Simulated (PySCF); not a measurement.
Gas-phase reaction: CH₂Cl₂ + C → t-C₂H₂Cl₂

Method: PySCF energies plus ideal-gas RRHO corrections (1 bar). † marks an energy on the PBE0/def2-TZVP geometry and frequencies; other levels use their own. MP2 freezes the core. 6-31G* has spherical d functions here. Open shells (unrestricted): C (multiplicity 3, electronic degeneracy 9); the rest are closed-shell singlets. Spin-orbit splitting is ignored; it lowers the true energy and changes the entropy of C. B3LYP is the form with VWN-RPA correlation. MP2 isn't extrapolated to the basis-set limit; its ΔH°(298 K) is -627.1 kJ in def2-SVP and -628.6 kJ in def2-TZVPP. The harmonic model lacks anharmonicity and excited electronic states, which grow with temperature; levels with a mode under 35 cm⁻¹ are left out.

ΔH° and ΔS° at 298 K: B3LYP/6-31G* -613 kJ, -138 J/K; MP2/def2-TZVPP† -629 kJ, -138 J/K; PBE/def2-SVP -678 kJ, -138 J/K; PBE0/def2-QZVP† -636 kJ, -138 J/K.

With the heat capacities included, give log10 K (1 bar) at 500, 600, 1400, 1600, 1800 K from B3LYP/6-31G*, MP2/def2-TZVPP†, PBE/def2-SVP, PBE0/def2-QZVP†.


| T (K) | B3LYP/6-31G* | MP2/def2-TZVPP† | PBE/def2-SVP | PBE0/def2-QZVP† |
|---|---|---|---|---|
| 500 | 56.8 | 58.4 | 63.6 | 59.2 |
| 600 | 46.1 | 47.5 | 51.8 | 48.1 |
| 1400 | 15.6 | 16.2 | 18.0 | 16.4 |
| 1600 | 12.7 | 13.2 | 14.9 | 13.5 |
| 1800 | 10.5 | 11.0 | 12.4 | 11.2 |
